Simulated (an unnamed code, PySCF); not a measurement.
This unnamed-code input computes a SVWN5/def2-TZVPD energy:

Unnamed-code input:
```yaml
crystal:
  periodic: [false, false, false]
  atoms:
    - {symbol: N, position_ang: [-0.00830295, -0.00857741, 1.41153999]}
    - {symbol: C, position_ang: [0.00810884, 0.00837688, -1.37854107]}
    - {symbol: C, position_ang: [-0.00946765, 1.13487320, 0.72647824]}
    - {symbol: C, position_ang: [0.00100216, -1.14361852, 0.71269428]}
    - {symbol: C, position_ang: [0.00942122, -1.18916620, -0.67673701]}
    - {symbol: C, position_ang: [-0.00154475, 1.19730303, -0.66229982]}
    - {symbol: H, position_ang: [0.01447612, 0.01495463, -2.46100794]}
    - {symbol: H, position_ang: [-0.01710307, 2.04593336, 1.31559467]}
    - {symbol: H, position_ang: [0.00177208, -2.06177112, 1.29074470]}
    - {symbol: H, position_ang: [0.01679961, -2.14109152, -1.19083558]}
    - {symbol: H, position_ang: [-0.00294306, 2.15540611, -1.16484348]}
basis:
  gaussian:
    orbitals: def2-TZVPD
hamiltonian:
  xc: {name: SVWN5}
output: {forces: true}
```

Task: Write an input for the same energy in PySCF and say what it gives.

Result: 
```python
from pyscf import gto, scf, dft

mol = gto.M(
    atom='''
    N    -0.00830295   -0.00857741    1.41153999
    C     0.00810884    0.00837688   -1.37854107
    C    -0.00946765    1.13487320    0.72647824
    C     0.00100216   -1.14361852    0.71269428
    C     0.00942122   -1.18916620   -0.67673701
    C    -0.00154475    1.19730303   -0.66229982
    H     0.01447612    0.01495463   -2.46100794
    H    -0.01710307    2.04593336    1.31559467
    H     0.00177208   -2.06177112    1.29074470
    H     0.01679961   -2.14109152   -1.19083558
    H    -0.00294306    2.15540611   -1.16484348
    ''',
    basis='def2-tzvpd',
    charge=0,
    spin=0,
    verbose=4,
)

mf = dft.RKS(mol, xc='svwn').density_fit(auxbasis='def2-universal-jkfit')
mf.grids.level = 3
mf.conv_tol = 1e-9
mf.max_cycle = 100
mf.max_memory = 1500
mf.kernel()
if not mf.converged:
    mf = mf.newton()
    mf.kernel(mf.make_rdm1())
mf.analyze()
```
It gives -246.15684 Eh, and the unnamed code -246.15675 Eh, a difference of 0.09 mEh, from the treatment of integrals and grids.
